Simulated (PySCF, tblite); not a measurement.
# C3H5FO: protonation, NMR shifts

Aim: compute the protonation, NMR shifts of C3H5FO (`FC1COC1`).

Programs: tblite 0.8.0 and PySCF 2.14.0, with routines of our own; each step states its level. All values are computed. Atoms count from 0.

### Step 1. The system as given

10 atoms, charge 0, multiplicity 1; geometry from: start built from the parent or by distance geometry.

### Step 2. Relaxing the molecule with GFN2-xTB

The job: settings as JSON, then the geometry in Å.

```
{"job": {"kind": "relax", "xc": "GFN2-xTB", "basis": "xTB"}, "charge": 0, "multiplicity": 1}
F     -0.153700     1.869600     0.280000
C     -0.018300     0.697200    -0.408300
C      1.008800    -0.286400     0.190400
O      0.033900    -1.024600     0.806700
C     -0.948300    -0.351500     0.166200
H     -0.031000     0.752200    -1.494700
H      1.413700    -0.876700    -0.668000
H      1.800000     0.163200     0.821400
H     -1.674900     0.028700     0.890500
H     -1.412500    -0.962400    -0.629200
```

On the command line:

```console
$ OMP_NUM_THREADS=1 python redox_run.py task.json out
```

One launch serves the whole session: the jobs run in the order shown.

Log:

```text
step      E/eV     max force
  0    -482.21468    3.016
  1    -482.43280    0.804
  2    -482.47673    0.687
  3    -482.55639    0.466
  4    -482.56858    0.352
  5    -482.58238    0.243
  6    -482.58865    0.205
  7    -482.59318    0.168
  8    -482.59567    0.141
  9    -482.59842    0.138
 10    -482.60115    0.140
 11    -482.60388    0.132
 12    -482.60639    0.163
 13    -482.60923    0.202
 14    -482.61262    0.211
 15    -482.61609    0.191
 16    -482.61886    0.124
 17    -482.62087    0.143
 18    -482.62292    0.155
 19    -482.62616    0.228
 20    -482.63124    0.241
 21    -482.63713    0.224
 22    -482.64172    0.191
 23    -482.64483    0.189
 24    -482.64726    0.184
 25    -482.64961    0.185
 26    -482.65164    0.137
 27    -482.65250    0.072
 28    -482.65307    0.079
 29    -482.65375    0.067
 30    -482.65414    0.040
 31    -482.65428    0.021
 32    -482.65432    0.012
 33    -482.65434    0.012
 34    -482.65436    0.009
```

Relaxation path: (not every step is listed)

| step | energy from step 0 (eV) | largest force (eV/Å) |
| --- | --- | --- |
| 0 | 0.0000 | 3.0160 |
| 1 | -0.2181 | 0.8043 |
| 2 | -0.2620 | 0.6867 |
| 3 | -0.3417 | 0.4663 |
| 4 | -0.3539 | 0.3524 |
| 5 | -0.3677 | 0.2434 |
| 6 | -0.3740 | 0.2045 |
| 7 | -0.3785 | 0.1677 |
| 8 | -0.3810 | 0.1413 |
| 10 | -0.3865 | 0.1395 |
| 12 | -0.3917 | 0.1626 |
| 14 | -0.3979 | 0.2106 |
| 16 | -0.4042 | 0.1239 |
| 18 | -0.4082 | 0.1548 |
| 20 | -0.4166 | 0.2409 |
| 22 | -0.4270 | 0.1908 |
| 24 | -0.4326 | 0.1842 |
| 26 | -0.4370 | 0.1366 |
| 28 | -0.4384 | 0.0786 |
| 29 | -0.4391 | 0.0674 |
| 30 | -0.4395 | 0.0398 |
| 31 | -0.4396 | 0.0215 |
| 32 | -0.4396 | 0.0124 |
| 33 | -0.4397 | 0.0117 |
| 34 | -0.4397 | 0.0088 |

Distances of close pairs at the start and the end, largest changes first:

| bond | before (Å) | after (Å) | change (Å) |
| --- | --- | --- | --- |
| O3–C4 | 1.352 | 1.430 | +0.078 |
| C2–O3 | 1.369 | 1.430 | +0.061 |
| C2–H6 | 1.118 | 1.091 | -0.026 |
| C1–C4 | 1.515 | 1.529 | +0.014 |
| C4–H9 | 1.105 | 1.091 | -0.014 |
| C1–C2 | 1.543 | 1.529 | -0.014 |
| C2–H7 | 1.107 | 1.094 | -0.014 |
| C1–H5 | 1.088 | 1.092 | +0.004 |

The end geometry stands in the next job.

### Step 3. Vibrational analysis with GFN2-xTB

The job: settings as JSON, then the geometry in Å.

```
{"job": {"kind": "ir", "xc": "GFN2-xTB", "basis": "xTB"}, "charge": 0, "multiplicity": 1}
F     -0.071462     1.894747     0.075956
C     -0.029658     0.629459    -0.441751
C      1.048752    -0.283750     0.142733
O      0.058183    -1.238792     0.532239
C     -1.014979    -0.364091     0.174599
H     -0.049168     0.726062    -1.529312
H      1.774612    -0.698988    -0.558345
H      1.560447     0.149801     1.006740
H     -1.530222     0.030452     1.054702
H     -1.728740    -0.835593    -0.502616
```

Log:

```text
mode    cm-1     km/mol
  1     131.1     18.37
  2     370.1     17.44
  3     417.3      4.87
  4     700.9      5.16
  5     874.9      1.85
  6     925.3     28.31
  7    1012.1      6.68
  8    1043.3      2.39
  9    1069.8     68.72
 10    1098.0     10.31
 11    1098.9      6.12
 12    1124.2     21.42
 13    1150.5     76.80
 14    1189.3      0.67
 15    1247.6      0.58
 16    1248.0      4.04
 17    1313.4     30.89
 18    1451.0      0.13
 19    1461.3      3.27
 20    2944.6     19.19
 21    2948.0      7.89
 22    2966.8     20.38
 23    2973.4     47.11
 24    2975.0     44.43
ZPE 201.778  H(298)-E 216.382  G(298)-E 129.118 kJ/mol  S 292.68 J/(mol K)
```

Which atoms move in the most intense modes:

| cm⁻¹ | km/mol | atoms |
| --- | --- | --- |
| 925 | 28.3 | C2 21 %, C4 21 %, H6 15 %, H9 15 % |
| 1070 | 68.7 | O3 42 %, C2 21 %, C4 21 % |
| 1124 | 21.4 | H7 22 %, H8 22 %, C1 20 % |
| 1150 | 76.8 | C1 31 %, H5 19 %, F0 13 % |
| 1313 | 30.9 | H5 44 %, C1 29 % |
| 2967 | 20.4 | H5 56 %, H6 12 %, H8 10 %, H7 10 % |
| 2973 | 47.1 | H6 73 %, H5 17 % |
| 2975 | 44.4 | H9 80 % |

### Step 4. Relaxing the molecule at PBE0-D3(BJ)/def2-SVP

Settings changed since step 3:

```diff
@@ -1,2 +1,2 @@
-{"job": {"kind": "ir", "xc": "GFN2-xTB", "basis": "xTB"}, "charge": 0, "multiplicity": 1}
+{"job": {"xc": "PBE0", "basis": "def2-SVP", "d3": "d3bj", "grid": 1, "kind": "geom"}, "charge": 0, "multiplicity": 1}
 F     -0.071462     1.894747     0.075956
```

Log:

```text
step   0  E = -291.81261547  max force = 0.014747
step   1  E = -291.81334165  max force = 0.002688
step   2  E = -291.81336020  max force = 0.000418
step   3  E = -291.81335343  max force = 0.000198
step   4  E = -291.81335432  max force = 0.000049
optimisation converged
```

Wall time 33 s (1 thread of Intel Xeon at 2.50GHz, shared host); peak memory 0.4 GiB.

Along the way:

| step | energy from step 0 (eV) | largest force component (eV/Å) |
| --- | --- | --- |
| 0 | 0.0000 | 0.7583 |
| 1 | -0.0198 | 0.1382 |
| 2 | -0.0203 | 0.0215 |
| 3 | -0.0201 | 0.0102 |
| 4 | -0.0201 | 0.0025 |

Distances of close pairs at the start and the end, largest changes first:

| bond | before (Å) | after (Å) | change (Å) |
| --- | --- | --- | --- |
| C4–H8 | 1.093 | 1.106 | +0.012 |
| C2–H7 | 1.094 | 1.106 | +0.012 |
| C4–H9 | 1.091 | 1.103 | +0.012 |
| C2–H6 | 1.091 | 1.103 | +0.011 |
| C1–H5 | 1.092 | 1.101 | +0.009 |
| F0–C1 | 1.368 | 1.362 | -0.006 |
| C2–O3 | 1.430 | 1.425 | -0.005 |
| O3–C4 | 1.430 | 1.425 | -0.005 |

The end geometry stands in the next job.

| at the end point | value |
| --- | --- |
| point group (found at 0.08 Å tolerance) | Cs |
| rotational constants (GHz, main isotopes) | 11.055, 4.550, 3.664 |
| dipole moment (D) | 1.22 |

### Step 5. Harmonic vibrations (C₃H₅FO): PBE0-D3(BJ)/def2-SVP

The job: settings as JSON, then the geometry in Å.

```
{"job": {"xc": "PBE0", "basis": "def2-SVP", "d3": "d3bj", "grid": 2, "kind": "hessian"}, "charge": 0, "multiplicity": 1}
F     -0.035322     1.896174    -0.028775
C     -0.017454     0.608495    -0.472404
C      1.035112    -0.298958     0.159724
O      0.034940    -1.225782     0.574306
C     -1.013532    -0.339290     0.191591
H     -0.034889     0.617143    -1.573717
H      1.785912    -0.753085    -0.508156
H      1.546700     0.193740     1.006957
H     -1.518214     0.133063     1.054404
H     -1.765865    -0.822876    -0.453557
```

Log:

```text
coarse grid: 8536 points
cycle   1  E = -291.6849311525  dE =  6.729e-01  |g| = 6.748e-01  |ddm| = 3.192e+00
cycle   2  E = -291.5867196042  dE =  9.821e-02  |g| = 1.005e+00  |ddm| = 1.533e+00
cycle   3  E = -291.7658236699  dE = -1.791e-01  |g| = 6.020e-02  |ddm| = 9.416e-01
cycle   4  E = -291.7663910034  dE = -5.673e-04  |g| = 3.093e-02  |ddm| = 6.618e-02
cycle   5  E = -291.7665596350  dE = -1.686e-04  |g| = 6.797e-03  |ddm| = 2.836e-02
cycle   6  E = -291.7665666117  dE = -6.977e-06  |g| = 2.401e-03  |ddm| = 7.500e-03
final grid: 83296 points
cycle   7  E = -291.8132978287  dE = -1.267e-05  |g| = 9.778e-03  |ddm| = 2.136e-02
cycle   8  E = -291.8132727368  dE =  2.509e-05  |g| = 1.525e-02  |ddm| = 1.804e-02
cycle   9  E = -291.8133158399  dE = -4.310e-05  |g| = 4.279e-04  |ddm| = 1.136e-02
cycle  10  E = -291.8133158817  dE = -4.176e-08  |g| = 1.461e-04  |ddm| = 6.567e-04
cycle  11  E = -291.8133158864  dE = -4.699e-09  |g| = 3.719e-05  |ddm| = 1.589e-04
cycle  12  E = -291.8133158866  dE = -1.852e-10  |g| = 1.712e-05  |ddm| = 3.918e-05
cycle  13  E = -291.8133158866  dE = -4.411e-11  |g| = 1.132e-06  |ddm| = 1.739e-05
converged SCF energy = -291.8133158866

mode    cm-1
  1      92.7
  2     384.9
  3     444.4
  4     717.7
  5     877.2
  6     917.9
  7    1033.5
  8    1054.7
  9    1102.1
 10    1137.5
 11    1160.9
 12    1173.7
 13    1230.3
 14    1275.6
 15    1307.7
 16    1346.2
 17    1433.7
 18    1477.5
 19    1509.6
 20    3039.5
 21    3051.2
 22    3104.0
 23    3115.3
 24    3122.9
ZPE 210.008  H(298)-E 224.564  G(298)-E 137.190 kJ/mol  S 293.05 J/(mol K)
```

Run time: 3.6 min. Hardware: 1 thread of Intel Xeon at 2.50GHz, shared host; peak memory 1.4 GiB.

Zero-point energy 210.01 kJ/mol (xTB gave 201.78).

### Step 6. Single point (C3H5FO): B3LYP-D3(BJ)/def2-TZVP

Geometry: PBE0-D3(BJ)/def2-SVP.

Settings changed since step 5:

```diff
@@ -1,2 +1,2 @@
-{"job": {"xc": "PBE0", "basis": "def2-SVP", "d3": "d3bj", "grid": 2, "kind": "hessian"}, "charge": 0, "multiplicity": 1}
+{"job": {"kind": "sp", "xc": "B3LYP", "basis": "def2-TZVP", "d3": "d3bj", "grid": 2}, "charge": 0, "multiplicity": 1}
 F     -0.035322     1.896174    -0.028775
```

Log:

```text
coarse grid: 8536 points
cycle   1  E = -292.3837362695  dE =  6.777e-01  |g| = 7.471e-01  |ddm| = 2.350e+00
cycle   2  E = -292.2021567356  dE =  1.816e-01  |g| = 1.277e+00  |ddm| = 2.303e+00
cycle   3  E = -292.4746624323  dE = -2.725e-01  |g| = 9.043e-02  |ddm| = 1.699e+00
cycle   4  E = -292.4757189422  dE = -1.057e-03  |g| = 5.460e-02  |ddm| = 9.692e-02
cycle   5  E = -292.4761746422  dE = -4.557e-04  |g| = 1.160e-02  |ddm| = 4.419e-02
cycle   6  E = -292.4761919970  dE = -1.735e-05  |g| = 4.188e-03  |ddm| = 1.077e-02
cycle   7  E = -292.4761957397  dE = -3.743e-06  |g| = 3.045e-04  |ddm| = 4.307e-03
final grid: 83296 points
cycle   8  E = -292.4751486896  dE = -5.099e-05  |g| = 6.525e-03  |ddm| = 4.447e-02
cycle   9  E = -292.4751382926  dE =  1.040e-05  |g| = 1.013e-02  |ddm| = 9.855e-03
cycle  10  E = -292.4751566655  dE = -1.837e-05  |g| = 9.638e-04  |ddm| = 6.538e-03
cycle  11  E = -292.4751568216  dE = -1.561e-07  |g| = 3.013e-04  |ddm| = 1.397e-03
cycle  12  E = -292.4751568389  dE = -1.733e-08  |g| = 9.943e-05  |ddm| = 3.651e-04
cycle  13  E = -292.4751568403  dE = -1.355e-09  |g| = 3.428e-05  |ddm| = 9.854e-05
converged SCF energy = -292.4751568403
```

Run time: 17 s. Hardware: 1 thread of Intel Xeon at 2.50GHz, shared host; peak memory 0.62 GiB.

### Step 7. Optimising the geometry with GFN2-xTB

This step treats C₃H₆FO+, `FC1C[OH+]C1`.

The job: settings as JSON, then the geometry in Å.

```
{"job": {"kind": "relax", "xc": "GFN2-xTB", "basis": "xTB"}, "charge": 1, "multiplicity": 1}
F     -0.019100     1.890100    -0.034100
C     -0.028200     0.617100    -0.495400
C      1.052600    -0.306600     0.162900
O      0.032400    -1.211200     0.553700
C     -1.016800    -0.343100     0.202900
H     -0.045900     0.615400    -1.582500
H      1.786300    -0.747300    -0.519200
H      1.558100     0.202800     1.012000
H     -1.509200     0.126200     1.053200
H     -1.775200    -0.825600    -0.448300
H      0.118200    -2.099600     1.031500
```

Log:

```text
step      E/eV     max force
  0    -482.96723    2.219
  1    -483.06638    0.965
  2    -483.08351    0.518
  3    -483.10783    0.626
  4    -483.13128    0.930
  5    -483.16470    1.548
  6    -483.20744    1.077
  7    -483.30307    0.936
  8    -483.31607    1.307
  9    -483.34843    0.463
 10    -483.37478    0.605
 11    -483.39211    0.537
 12    -483.40193    0.318
 13    -483.40771    0.158
 14    -483.41125    0.099
 15    -483.41234    0.071
 16    -483.41286    0.065
 17    -483.41352    0.065
 18    -483.41443    0.105
 19    -483.41548    0.129
 20    -483.41658    0.105
 21    -483.41790    0.092
 22    -483.41972    0.125
 23    -483.42211    0.147
 24    -483.42488    0.150
 25    -483.42794    0.170
 26    -483.43135    0.177
 27    -483.43477    0.178
 28    -483.43795    0.112
 29    -483.43987    0.193
 30    -483.44140    0.091
 31    -483.44233    0.113
 32    -483.44436    0.116
 33    -483.44564    0.076
 34    -483.44652    0.067
 35    -483.44682    0.072
 36    -483.44701    0.040
 37    -483.44717    0.029
 38    -483.44733    0.037
 39    -483.44748    0.045
 40    -483.44761    0.035
 41    -483.44767    0.014
 42    -483.44769    0.007
```

The steps of the relaxation: (not every step is listed)

| step | energy from step 0 (eV) | largest force (eV/Å) |
| --- | --- | --- |
| 0 | 0.0000 | 2.2187 |
| 1 | -0.0992 | 0.9654 |
| 2 | -0.1163 | 0.5176 |
| 3 | -0.1406 | 0.6262 |
| 4 | -0.1641 | 0.9303 |
| 5 | -0.1975 | 1.5477 |
| 6 | -0.2402 | 1.0766 |
| 7 | -0.3358 | 0.9356 |
| 8 | -0.3488 | 1.3071 |
| 10 | -0.4076 | 0.6049 |
| 12 | -0.4347 | 0.3179 |
| 14 | -0.4440 | 0.0993 |
| 16 | -0.4456 | 0.0650 |
| 18 | -0.4472 | 0.1046 |
| 20 | -0.4494 | 0.1053 |
| 22 | -0.4525 | 0.1251 |
| 24 | -0.4577 | 0.1504 |
| 26 | -0.4641 | 0.1766 |
| 28 | -0.4707 | 0.1115 |
| 30 | -0.4742 | 0.0907 |
| 32 | -0.4771 | 0.1157 |
| 34 | -0.4793 | 0.0669 |
| 36 | -0.4798 | 0.0396 |
| 37 | -0.4799 | 0.0290 |
| 38 | -0.4801 | 0.0370 |
| 39 | -0.4803 | 0.0447 |
| 40 | -0.4804 | 0.0354 |
| 41 | -0.4804 | 0.0136 |
| 42 | -0.4805 | 0.0071 |

Close pairs (by a distance rule), those that changed most:

| bond | before (Å) | after (Å) | change (Å) |
| --- | --- | --- | --- |
| O3–C4 | 1.406 | 1.474 | +0.068 |
| C2–O3 | 1.418 | 1.474 | +0.056 |
| O3–H10 | 1.012 | 0.980 | -0.032 |
| C1–C2 | 1.567 | 1.536 | -0.031 |
| C2–H7 | 1.112 | 1.091 | -0.021 |
| C4–H9 | 1.110 | 1.091 | -0.019 |
| C1–C4 | 1.545 | 1.536 | -0.009 |
| C1–H5 | 1.087 | 1.091 | +0.004 |

The end geometry stands in the next job.

### Step 8. Infrared spectrum with GFN2-xTB

The job: settings as JSON, then the geometry in Å.

```
{"job": {"kind": "ir", "xc": "GFN2-xTB", "basis": "xTB"}, "charge": 1, "multiplicity": 1}
F     -0.027890     1.756116     0.292232
C     -0.016481     0.610822    -0.426339
C      1.068691    -0.367068     0.049117
O      0.050477    -1.308152     0.549980
C     -1.032054    -0.416755     0.095551
H     -0.045056     0.874069    -1.485233
H      1.655624    -0.854549    -0.730934
H      1.719862     0.033754     0.826991
H     -1.666148    -0.046873     0.902238
H     -1.628607    -0.931984    -0.658753
H      0.074956    -1.431032     1.521965
```

Log:

```text
mode    cm-1     km/mol
  1      84.6     22.10
  2     383.2     14.96
  3     398.0      5.63
  4     723.1      5.52
  5     838.8    146.34
  6     843.1      7.88
  7     886.2     35.22
  8     934.1      3.24
  9     941.2      5.93
 10    1010.6     71.77
 11    1051.3     20.84
 12    1055.0      4.73
 13    1124.1      2.17
 14    1149.7     25.14
 15    1160.3     93.97
 16    1162.3     66.06
 17    1226.8      9.34
 18    1238.4      2.25
 19    1288.9     42.60
 20    1395.3     46.55
 21    1406.5      7.28
 22    2986.1      3.01
 23    3017.9      4.45
 24    3018.9      9.11
 25    3022.9      2.05
 26    3024.6     16.81
 27    3260.0    148.34
ZPE 231.070  H(298)-E 246.301  G(298)-E 157.826 kJ/mol  S 296.74 J/(mol K)
```

Which atoms move in the most intense modes:

| cm⁻¹ | km/mol | atoms |
| --- | --- | --- |
| 839 | 146.3 | H10 73 % |
| 886 | 35.2 | F0 18 %, C2 16 %, C4 16 %, H9 14 % |
| 1011 | 71.8 | C1 18 %, H5 18 %, C4 13 %, C2 13 % |
| 1160 | 94.0 | C1 28 %, H5 15 %, H9 15 %, H6 15 % |
| 1162 | 66.1 | H10 43 %, H5 15 % |
| 1289 | 42.6 | H5 36 %, C1 30 % |
| 1395 | 46.5 | H8 25 %, H9 23 %, H7 23 %, H6 21 % |
| 3260 | 148.3 | H10 94 % |

### Step 9. Relaxing the molecule at PBE0-D3(BJ)/def2-SVP

This step treats C₃H₆FO+, `FC1C[OH+]C1`.

Settings changed since step 8:

```diff
@@ -1,2 +1,2 @@
-{"job": {"kind": "ir", "xc": "GFN2-xTB", "basis": "xTB"}, "charge": 1, "multiplicity": 1}
+{"job": {"xc": "PBE0", "basis": "def2-SVP", "d3": "d3bj", "grid": 1, "kind": "geom"}, "charge": 1, "multiplicity": 1}
 F     -0.027890     1.756116     0.292232
```

Log:

```text
step   0  E = -292.12016307  max force = 0.019014
step   1  E = -292.12335168  max force = 0.004554
step   2  E = -292.12352328  max force = 0.001133
step   3  E = -292.12355856  max force = 0.000544
step   4  E = -292.12356546  max force = 0.000484
step   5  E = -292.12356214  max force = 0.000591
step   6  E = -292.12355914  max force = 0.000248
step   7  E = -292.12355913  max force = 0.000072
optimisation converged
```

Run time: 57 s. Hardware: 1 thread of Intel Xeon at 2.50GHz, shared host; peak memory 0.44 GiB.

Along the way:

| step | energy from step 0 (eV) | largest force component (eV/Å) |
| --- | --- | --- |
| 0 | 0.0000 | 0.9777 |
| 1 | -0.0868 | 0.2342 |
| 2 | -0.0914 | 0.0583 |
| 3 | -0.0924 | 0.0280 |
| 4 | -0.0926 | 0.0249 |
| 5 | -0.0925 | 0.0304 |
| 6 | -0.0924 | 0.0128 |
| 7 | -0.0924 | 0.0037 |

Distances of close pairs at the start and the end, largest changes first:

| bond | before (Å) | after (Å) | change (Å) |
| --- | --- | --- | --- |
| O3–C4 | 1.474 | 1.501 | +0.027 |
| C2–O3 | 1.474 | 1.501 | +0.027 |
| C1–H5 | 1.091 | 1.100 | +0.008 |
| F0–C1 | 1.352 | 1.344 | -0.008 |
| C4–H8 | 1.091 | 1.098 | +0.008 |
| C2–H7 | 1.091 | 1.098 | +0.007 |
| C1–C4 | 1.536 | 1.531 | -0.005 |
| C1–C2 | 1.536 | 1.531 | -0.005 |

The end geometry stands in the next job.

| at the end point | value |
| --- | --- |
| point group (found at 0.08 Å tolerance) | Cs |
| rotational constants (GHz, main isotopes) | 9.999, 4.471, 3.604 |

### Step 10. Harmonic vibrations (C3H6FO+): PBE0-D3(BJ)/def2-SVP

The job: settings as JSON, then the geometry in Å.

```
{"job": {"xc": "PBE0", "basis": "def2-SVP", "d3": "d3bj", "grid": 2, "kind": "hessian"}, "charge": 1, "multiplicity": 1}
F     -0.063689     1.782230     0.382129
C     -0.028012     0.664904    -0.364655
C      1.091504    -0.292460     0.052119
O      0.066079    -1.339182     0.378183
C     -1.051686    -0.381451     0.083153
H     -0.054178     0.922308    -1.433640
H      1.759596    -0.702049    -0.714599
H      1.624845     0.020460     0.959731
H     -1.582773    -0.112707     1.006099
H     -1.705279    -0.846054    -0.664450
H      0.097407    -1.790949     1.244252
```

Log:

```text
coarse grid: 9152 points
cycle   1  E = -292.0175705216  dE =  9.346e-01  |g| = 5.479e-01  |ddm| = 3.258e+00
cycle   2  E = -291.9766534854  dE =  4.092e-02  |g| = 7.612e-01  |ddm| = 1.187e+00
cycle   3  E = -292.0751701331  dE = -9.852e-02  |g| = 6.069e-02  |ddm| = 6.699e-01
cycle   4  E = -292.0758012424  dE = -6.311e-04  |g| = 1.302e-02  |ddm| = 6.429e-02
cycle   5  E = -292.0758327124  dE = -3.147e-05  |g| = 5.434e-03  |ddm| = 1.728e-02
cycle   6  E = -292.0758386469  dE = -5.934e-06  |g| = 1.338e-03  |ddm| = 4.820e-03
final grid: 88672 points
cycle   7  E = -292.1235412657  dE = -1.699e-05  |g| = 1.134e-02  |ddm| = 2.212e-02
cycle   8  E = -292.1235119070  dE =  2.936e-05  |g| = 1.706e-02  |ddm| = 1.855e-02
cycle   9  E = -292.1235668074  dE = -5.490e-05  |g| = 8.943e-04  |ddm| = 1.081e-02
cycle  10  E = -292.1235669890  dE = -1.816e-07  |g| = 1.587e-04  |ddm| = 9.321e-04
cycle  11  E = -292.1235669933  dE = -4.284e-09  |g| = 6.354e-05  |ddm| = 1.651e-04
cycle  12  E = -292.1235669939  dE = -6.056e-10  |g| = 1.824e-05  |ddm| = 6.084e-05
cycle  13  E = -292.1235669939  dE = -5.741e-11  |g| = 1.531e-06  |ddm| = 1.612e-05
converged SCF energy = -292.1235669939

mode    cm-1
  1     100.1
  2     393.4
  3     433.0
  4     591.5
  5     795.3
  6     809.2
  7     853.2
  8     862.1
  9     932.8
 10    1040.9
 11    1085.2
 12    1118.5
 13    1191.4
 14    1259.0
 15    1276.1
 16    1284.4
 17    1330.0
 18    1345.2
 19    1437.7
 20    1446.8
 21    1470.4
 22    3137.0
 23    3140.4
 24    3152.8
 25    3241.8
 26    3243.0
 27    3707.9
ZPE 243.317  H(298)-E 258.475  G(298)-E 170.128 kJ/mol  S 296.32 J/(mol K)
```

It took 4.1 min on 1 thread of Intel Xeon at 2.50GHz, shared host; peak memory 1.4 GiB.

Zero-point energy 243.32 kJ/mol (xTB gave 231.07).

### Step 11. Single point (C3H6FO+): B3LYP-D3(BJ)/def2-TZVP

Geometry: PBE0-D3(BJ)/def2-SVP.

Settings changed since step 10:

```diff
@@ -1,2 +1,2 @@
-{"job": {"xc": "PBE0", "basis": "def2-SVP", "d3": "d3bj", "grid": 2, "kind": "hessian"}, "charge": 1, "multiplicity": 1}
+{"job": {"kind": "sp", "xc": "B3LYP", "basis": "def2-TZVP", "d3": "d3bj", "grid": 2}, "charge": 1, "multiplicity": 1}
 F     -0.063689     1.782230     0.382129
```

Log:

```text
coarse grid: 9152 points
cycle   1  E = -292.7286856232  dE =  9.284e-01  |g| = 5.893e-01  |ddm| = 2.391e+00
cycle   2  E = -292.6597208121  dE =  6.896e-02  |g| = 9.139e-01  |ddm| = 1.059e+00
cycle   3  E = -292.7848963155  dE = -1.252e-01  |g| = 8.004e-02  |ddm| = 6.519e-01
cycle   4  E = -292.7859605279  dE = -1.064e-03  |g| = 1.305e-02  |ddm| = 6.074e-02
cycle   5  E = -292.7859920921  dE = -3.156e-05  |g| = 4.025e-03  |ddm| = 1.419e-02
cycle   6  E = -292.7859951013  dE = -3.009e-06  |g| = 1.819e-03  |ddm| = 4.091e-03
final grid: 88672 points
cycle   7  E = -292.7851894905  dE = -5.988e-05  |g| = 6.082e-03  |ddm| = 3.773e-02
cycle   8  E = -292.7851832111  dE =  6.279e-06  |g| = 8.697e-03  |ddm| = 7.884e-03
cycle   9  E = -292.7851962013  dE = -1.299e-05  |g| = 9.421e-04  |ddm| = 5.351e-03
cycle  10  E = -292.7851963223  dE = -1.210e-07  |g| = 2.919e-04  |ddm| = 9.112e-04
cycle  11  E = -292.7851963388  dE = -1.654e-08  |g| = 4.231e-05  |ddm| = 2.413e-04
cycle  12  E = -292.7851963392  dE = -3.178e-10  |g| = 7.351e-06  |ddm| = 3.673e-05
converged SCF energy = -292.7851963392
```

Wall time 19 s (1 thread of Intel Xeon at 2.50GHz, shared host); peak memory 0.61 GiB.

(Continued in part 2 of 2.)
